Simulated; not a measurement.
Compare A (`CCOCN`) with its isomer B (`CN(C)CO`).

Computed with an electronic-structure code on PBE0-D4/def2-TZVP structures; ΔE is electronic, products minus reactants. CCSD(T)/CBS adds triple-zeta CCSD(T) − MP2 to the extrapolated MP2 energy (def2 sets, frozen cores). DFT in def2-TZVPP. B3LYP here is the variant with VWN-RPA as its local correlation; programs differ in this. Each species was taken in one conformer, which may not be the lowest.

Question: Which isomer does CCSD(T)/CBS put lower? Give the gap. (Estimate.)

Answer: Computed: A, by 5.1 kcal/mol.

Question: Give E(B) − E(A) in kcal/mol with B2PLYP, CCSD/def2-TZVPP, B3LYP-D4, B3LYP, MP2/def2-TZVPP, PBE-D4, r2SCAN-D4. (An estimate is asked.)

Answer: Computed: B2PLYP 6.0, CCSD/def2-TZVPP 5.2, B3LYP-D4 5.6, B3LYP 6.8, MP2/def2-TZVPP 4.3, PBE-D4 5.2, r2SCAN-D4 5.8. None reverses the order clearly.

Largest T1 diagnostic: 0.010.

The D4 term adds −1.2 kcal/mol with B3LYP and −0.6 kcal/mol with PBE0; it sums over pairs of atoms, weighted by their polarisabilities, and B3LYP, whose exchange is more repulsive, gets the larger term. In def2-TZVPP, CCSD(T) changes the Hartree–Fock value by −2.8 kcal/mol (the triples alone add −0.4 kcal/mol) and MP2 changes it by −3.4 kcal/mol.

Wall-clock times of runs on species here (14 atoms): PBE-D4/def2-TZVPP single point (2 runs), 3 to 3.1 s each; CCSD(T)/def2-TZVPP single point (2 runs), 2.9 to 5 min each. They ran on 4 threads of Arm Neoverse V1 or Intel Xeon Platinum 8259CL. The hosts were shared, and the program was a development build.
